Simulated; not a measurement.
An input meant for P3⁺ (charge 1, singlet).

```yaml
crystal:
  periodic: [false, false, false]
  atoms:
    - {symbol: P, position_ang: [-0.043496, 0.413884, -0.735184]}
    - {symbol: P, position_ang: [0.301513, -0.676569, 0.017716]}
    - {symbol: P, position_ang: [-0.250767, 0.321811, 0.714515]}
basis:
  gaussian: {orbitals: aug-cc-pVDZ}
total_charge: 1
hamiltonian: {xc: {name: PBE}}
scf: {lower_state_search: light}
output: {forces: true}
```

```sh
$ dft run in.yaml --threads 4 --pin off --events-out ev --progress --plain --max-ram 3916MiB
```

It prints (some lines left out):

```
Functional definition: PBE
942 factors; their error is unknown
mean field evaluation 1: about -27790.7325 eV, gradient 5.0e1 eV
mean field evaluation 2: about -27790.8446 eV, gradient 5.3e1 eV
mean field evaluation 4: about -27798.8640 eV, gradient 2.8e0 eV
mean field evaluation 8: about -27798.8859 eV, gradient 6.9e-2 eV
mean field evaluation 16: about -27798.8659 eV, gradient 4.5e-5 eV
mean field -27798.86588640 eV, -1021.5894785772 hartree, gradient 4.5e-5 eV, S^2 0.000000; 0 other end points of the search recorded, 0 dependent functions left out
reference -27798.86595659 eV, -1021.5894811565 hartree; 22, 22 occupied and 59, 59 virtual orbitals, 942 factors
Total energy: -27798.86595659 eV, -1021.5894811565 hartree
Atom 0 at    -0.043496     0.413884    -0.735184 Å, force   -12.602330    64.885787   -91.279151 eV/Å
Atom 1 at     0.301513    -0.676569     0.017716 Å, force    56.272356  -128.178589    -3.660127 eV/Å
Atom 2 at    -0.250767     0.321811     0.714515 Å, force   -43.670026    63.292802    94.939279 eV/Å
Dipole moment:    -0.007144     0.019901    -0.008770 e Å
```

Q: What is wrong with this run?

A: The geometry is squeezed to about two thirds of its size. The run converged. The result belongs to that input, not to the species as meant.

Timing: the run behind this (3 atoms in its input) took 0.65 s on 4 threads of Arm Neoverse V1. The host was shared, and the program was a development build.
